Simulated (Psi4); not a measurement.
# AlNH2Cl (SMILES [NH2][Al][Cl]): UB2PLYP/aug-pcseg-0 (density fitting, density fitting for correlation, sweep point 1), part 2 of 2

Psi4 1.11.

## (3) The singlet cation at the same level

Contents of calc.in:

```
memory 1600 mb

molecule system {
  1 1
  N     -0.549400     0.461700    -0.232000
  Al     0.402600    -0.291600     1.049100
  Cl     1.907000    -1.649700     0.440800
  H     -1.293600     1.123300    -0.083500
  H     -0.416600     0.282700    -1.215900
  symmetry c1
}

set {
  basis                aug-pcseg-0
  puream               true
  scf_type             df
  dft_radial_points    99
  dft_spherical_points 590
  num_frozen_docc      11
}

E, wfn = energy('b2plyp', return_wfn=True)
print_variables()
```

The run is started by

```
psi4 -n 1 calc.in calc.out
```

calc.out:

```text
Psi4 1.11 release

   => Loading Basis Set <=

    Name: AUG-PCSEG-0
    Role: ORBITAL
    Keyword: BASIS

         ---------------------------------------------------------
                                   SCF
                              RKS Reference
                        1 Threads,   1525 MiB Core
         ---------------------------------------------------------

  ==> Geometry <==

    Molecular point group: c1
    Full point group: C1

    Geometry (in Angstrom), charge = 1, multiplicity = 1:

       Center              X                  Y                   Z               Mass
    ------------   -----------------  -----------------  -----------------  -----------------
         N           -1.423226745413     1.201399449377    -0.734279924263    14.003074004430
         AL          -0.471226745413     0.448099449377     0.546820075737    26.981538530000
         CL           1.033173254587    -0.910000550623    -0.061479924263    34.968852682000
         H           -2.167426745413     1.862999449377    -0.585779924263     1.007825032230
         H           -1.290426745413     1.022399449377    -1.718179924263     1.007825032230

  Running in c1 symmetry.

  Rotational constants: A =      0.93283  B =      0.12195  C =      0.10785 [cm^-1]
  Rotational constants: A =  27965.66062  B =   3655.97428  C =   3233.28432 [MHz]
  Nuclear repulsion =  119.524169334353630

  Charge       = 1
  Multiplicity = 1
  Electrons    = 38
  Nalpha       = 19
  Nbeta        = 19

  ==> Algorithm <==

  SCF Algorithm Type is DF.
  DIIS enabled.
  MOM disabled.
  Fractional occupation disabled.
  Guess Type is SAD.
  Energy threshold   = 1.00e-06
  Density threshold  = 1.00e-06
  Integral threshold = 1.00e-12

  ==> Primary Basis <==

  Basis Set: AUG-PCSEG-0
    Blend: AUG-PCSEG-0
    Number of shells: 31
    Number of basis functions: 53
    Number of Cartesian functions: 53
    Spherical Harmonics?: true
    Max angular momentum: 1

  ==> DFT Potential <==

   => LibXC <=

    Version 7.1.2

   => Composite Functional: B2PLYP <=

    B2PLYP Double Hybrid Exchange-Correlation Functional

    Deriv               =              1
    GGA                 =           TRUE
    Meta                =          FALSE

    Exchange Hybrid     =           TRUE
    MP2 Hybrid          =           TRUE

   => Exchange Functionals <=

    0.4700     XC_GGA_X_B88

   => Exact (HF) Exchange <=

    0.5300               HF

   => Correlation Functionals <=

    0.7300     XC_GGA_C_LYP

   => MP2 Correlation <=

    0.2700       MP2

   => LibXC Density Thresholds  <==

    XC_GGA_C_LYP:  1.00E-14
    XC_GGA_X_B88:  1.00E-15

   => Molecular Quadrature <=

    Radial Scheme          =       TREUTLER
    Pruning Scheme         =           NONE
    Nuclear Scheme         =       TREUTLER

    Blocking Scheme        =         OCTREE
    BS radius alpha        =              1
    Pruning alpha          =              1
    Radial Points          =             99
    Spherical Points       =            590
    Total Points           =         282776
    Total Blocks           =           2146
    Max Points             =            256
    Max Functions          =             51
    Weights Tolerance      =       1.00E-15

   => Loading Basis Set <=

    Name: (AUG-PCSEG-0 AUX)
    Role: JKFIT
    Keyword: DF_BASIS_SCF

  ==> Integral Setup <==

  DFHelper Memory: AOs need 0.009 GiB; user supplied 0.773 GiB.
  SCF_SUBTYPE=INCORE selected. In-core MEM_DF algorithm will be used.
  Using in-core AOs.

  ==> MemDFJK: Density-Fitted J/K Matrices <==

    J tasked:                   Yes
    K tasked:                   Yes
    wK tasked:                   No
    Memory [MiB]:               791
    Algorithm:                 Core
    Schwarz Cutoff:           1E-12
    Mask sparsity (%):       2.0648
    Fitting Condition:        1E-10

   => Auxiliary Basis Set <=

  Basis Set: (AUG-PCSEG-0 AUX)
    Blend: DEF2-UNIVERSAL-JKFIT
    Number of shells: 113
    Number of basis functions: 369
    Number of Cartesian functions: 443
    Spherical Harmonics?: true
    Max angular momentum: 4

  Cached 100.0% of DFT collocation blocks in 0.345 [GiB].

  Minimum eigenvalue in the overlap matrix is 3.1101090202E-03.
  Reciprocal condition number of the overlap matrix is 4.3177821233E-04.
    Using symmetric orthogonalization.

  ==> Pre-Iterations <==

  SCF Guess: Superposition of Atomic Densities via on-the-fly atomic UHF (no occupation information).

   -------------------------
    Irrep   Nso     Nmo
   -------------------------
     A         53      53
   -------------------------
    Total      53      53
   -------------------------

  ==> Iterations <==

                           Total Energy        Delta E     RMS |[F,P]|

   @DF-RKS iter SAD:  -756.66560602523725   -7.56666e+02   0.00000e+00
   @DF-RKS iter   1:  -756.65563321756713    9.97281e-03   1.42877e-02 DIIS/ADIIS
   @DF-RKS iter   2:  -755.69527444263724    9.60359e-01   2.15859e-02 DIIS/ADIIS
   @DF-RKS iter   3:  -756.88362192803822   -1.18835e+00   4.09395e-03 DIIS/ADIIS
   @DF-RKS iter   4:  -756.91283147271338   -2.92095e-02   1.73080e-03 DIIS/ADIIS
   @DF-RKS iter   5:  -756.91919722786361   -6.36576e-03   3.69961e-04 DIIS/ADIIS
   @DF-RKS iter   6:  -756.91950234923115   -3.05121e-04   1.35006e-04 DIIS/ADIIS
   @DF-RKS iter   7:  -756.91953386014427   -3.15109e-05   2.15503e-05 DIIS
   @DF-RKS iter   8:  -756.91953640708755   -2.54694e-06   4.10341e-06 DIIS
   @DF-RKS iter   9:  -756.91953660709726   -2.00010e-07   1.36028e-06 DIIS
   @DF-RKS iter  10:  -756.91953661914238   -1.20451e-08   1.20633e-07 DIIS
  Energy and wave function converged.

  ==> Post-Iterations <==

   Electrons on quadrature grid:
      Ntotal   =   38.0000004519 ; deviation = 4.519e-07

    Orbital Energies [Eh]
    ---------------------

    Doubly Occupied:

       1A   -103.087531     2A    -57.395097     3A    -15.059259
       4A    -10.016492     5A     -7.796079     6A     -7.789019
       7A     -7.788728     8A     -4.751177     9A     -3.280859
      10A     -3.279163    11A     -3.277100    12A     -1.175726
      13A     -1.143259    14A     -0.777465    15A     -0.750161
      16A     -0.658608    17A     -0.608377    18A     -0.603314
      19A     -0.552104

    Virtual:

      20A     -0.359916    21A     -0.216609    22A     -0.143938
      23A     -0.131920    24A     -0.110455    25A     -0.078095
      26A     -0.073370    27A     -0.066155    28A     -0.040927
      29A     -0.031846    30A      0.007640    31A      0.013211
      32A      0.016388    33A      0.036242    34A      0.045014
      35A      0.054663    36A      0.077807    37A      0.080109
      38A      0.101916    39A      0.131763    40A      0.156719
      41A      0.427962    42A      0.457382    43A      0.549036
      44A      0.807679    45A      0.874191    46A      0.896722
      47A      0.973125    48A      1.041267    49A      1.067669
      50A      1.106398    51A      1.203554    52A      1.253935
      53A      1.329317

    Final Occupation by Irrep:
              A
    DOCC [    19 ]
    NA   [    19 ]
    NB   [    19 ]

  @DF-RKS Final Energy:  -756.91953661914238

   => Energetics <=

    Nuclear Repulsion Energy =            119.5241693343536298
    One-Electron Energy =               -1274.8191199860684719
    Two-Electron Energy =                 424.2459679480903674
    DFT Exchange-Correlation Energy =     -25.8705539155180269
    Empirical Dispersion Energy =           0.0000000000000000
    VV10 Nonlocal Energy =                  0.0000000000000000
    Total Energy =                       -756.9195366191424910

Computation Completed

Properties will be evaluated at   0.000000,   0.000000,   0.000000 [a0]

Properties computed using the SCF density matrix

 Multipole Moments:

 ------------------------------------------------------------------------------------
     Multipole            Electronic (a.u.)      Nuclear  (a.u.)        Total (a.u.)
 ------------------------------------------------------------------------------------

 L = 1.  Multiply by 2.5417464519 to convert [e a0] to [Debye]
 Dipole X            :          2.0599716           -3.7462745           -1.6863028
 Dipole Y            :         -1.5435229            3.1189524            1.5754295
 Dipole Z            :          4.1295676           -2.6086102            1.5209575
 Magnitude           :                                                    2.7638573

 ------------------------------------------------------------------------------------

	total time  =          7 seconds =       0.12 minutes

   => Loading Basis Set <=

    Name: (AUG-PCSEG-0 AUX)
    Role: RIFIT
    Keyword: DF_BASIS_MP2

	 --------------------------------------------------------
	                          DF-MP2
	      2nd-Order Density-Fitted Moller-Plesset Theory
	              RMP2 Wavefunction,   1 Threads

	 --------------------------------------------------------

   => Auxiliary Basis Set <=

  Basis Set: (AUG-PCSEG-0 AUX)
    Blend: DEF2-SV_P_-RI
    Number of shells: 68
    Number of basis functions: 200
    Number of Cartesian functions: 231
    Spherical Harmonics?: true
    Max angular momentum: 3

	 --------------------------------------------------------
	                 NBF =    53, NAUX =   200
	 --------------------------------------------------------
	   CLASS    FOCC     OCC    AOCC    AVIR     VIR    FVIR
	   PAIRS      11      19       8      34      34       0
	 --------------------------------------------------------

	-----------------------------------------------------------
	 ==================> DF-MP2 Energies <====================
	-----------------------------------------------------------
	 Reference Energy          =    -756.9195366191423773 [Eh]
	 Singles Energy            =      -0.0000000000000000 [Eh]
	 Same-Spin Energy          =      -0.0601753279921271 [Eh]
	 Opposite-Spin Energy      =      -0.1900446861703486 [Eh]
	 Correlation Energy        =      -0.2502200141624757 [Eh]
	 Total Energy              =    -757.1697566333048144 [Eh]
	-----------------------------------------------------------
	 ================> DF-SCS-MP2 Energies <==================
	-----------------------------------------------------------
	 SCS Same-Spin Scale       =       0.3333333333333333 [-]
	 SCS Opposite-Spin Scale   =       1.2000000000000000 [-]
	 SCS Same-Spin Energy      =      -0.0200584426640424 [Eh]
	 SCS Opposite-Spin Energy  =      -0.2280536234044183 [Eh]
	 SCS Correlation Energy    =      -0.2481120660684606 [Eh]
	 SCS Total Energy          =    -757.1676486852107928 [Eh]
	-----------------------------------------------------------

    B2PLYP Energy Summary
    ---------------------
    DFT Reference Energy                  =  -756.9195366191423773
    Scaled MP2 Correlation                =    -0.0675594038238684
    @Final double-hybrid DFT total energy =  -756.9870960229662842

	total time  =          0 seconds =       0.00 minutes

  Variable Map:
  ----------------------------------------------------------------------------
  "B2PLYP DOUBLE-HYBRID CORRECTION ENERGY" =>      -0.067559403824
  "B2PLYP TOTAL ENERGY"                    =>    -756.987096022966
  "CURRENT ENERGY"                         =>    -756.987096022966
  "CURRENT REFERENCE ENERGY"               =>    -756.919536619142
  "DD SOLVATION ENERGY"                    =>       0.000000000000
  "DFT FUNCTIONAL TOTAL ENERGY"            =>    -756.919536619142
  "DFT TOTAL ENERGY"                       =>    -756.987096022966
  "DFT VV10 ENERGY"                        =>       0.000000000000
  "DFT XC ENERGY"                          =>     -25.870553915518
  "DOUBLE-HYBRID CORRECTION ENERGY"        =>      -0.067559403824
  "GRID ELECTRONS ALPHA"                   =>      19.000000225941
  "GRID ELECTRONS BETA"                    =>      19.000000225941
  "GRID ELECTRONS TOTAL"                   =>      38.000000451882
  "NUCLEAR REPULSION ENERGY"               =>     119.524169334354
  "ONE-ELECTRON ENERGY"                    =>   -1274.819119986068
  "PCM POLARIZATION ENERGY"                =>       0.000000000000
  "PE ENERGY"                              =>       0.000000000000
  "SCF ITERATION ENERGY"                   =>    -756.919536619142
  "SCF ITERATIONS"                         =>      10.000000000000
  "SCF TOTAL ENERGY"                       =>    -756.919536619142
  "TWO-ELECTRON ENERGY"                    =>     424.245967948090
  "XC GRID RADIAL POINTS"                  =>      99.000000000000
  "XC GRID SPHERICAL POINTS"               =>     590.000000000000
  "XC GRID TOTAL POINTS"                   =>  282776.000000000000

  Array Variable Map:
  ----------------------------------------------------------------------------
  "CURRENT DIPOLE"                         =>      -1.686302847472 ... 1.520957469290 1 by 3
  "SCF DIPOLE"                             =>      -1.686302847472 ... 1.520957469290 1 by 3
  "SCF TOTAL ENERGIES"                     =>    -756.665606025237 ... -756.919536619142 1 by 11

    Psi4 run time: 0:00:07.27
```

Run time: 9 s. Hardware: 1 thread of Intel Xeon Platinum 8259CL at 2.50GHz (Skylake/Cascade Lake), shared host; peak memory 0.58 GiB.

## (4) Summary of results

What follows sums up all 2 parts.

Level: UB2PLYP/aug-pcseg-0 (density fitting, density fitting for correlation, sweep point 1), 11 core orbitals frozen.

| quantity | value |
| --- | --- |
| doublet AlNH2Cl: total energy | -757.29963 Eh |
| doublet AlNH2Cl: HOMO energy (SCF part's orbitals) (highest over α and β) | -7.37 eV |
| doublet AlNH2Cl: LUMO energy (SCF part's orbitals) (lowest over α and β) | -2.11 eV |
| doublet AlNH2Cl: ⟨S²⟩ | 0.752 |
| singlet cation: total energy | -756.98710 Eh |
| singlet cation: HOMO energy (SCF part's orbitals) | -15.02 eV |
| singlet cation: LUMO energy (SCF part's orbitals) | -9.79 eV |
| singlet cation: HOMO–LUMO gap (SCF part's orbitals) | 5.23 eV |
| vertical ionisation energy (to the singlet cation) | 8.504 eV |

Removing an electron at fixed nuclei costs 8.50 eV (821 kJ/mol). Only the singlet of the ionised species was computed; a triplet could lie lower.
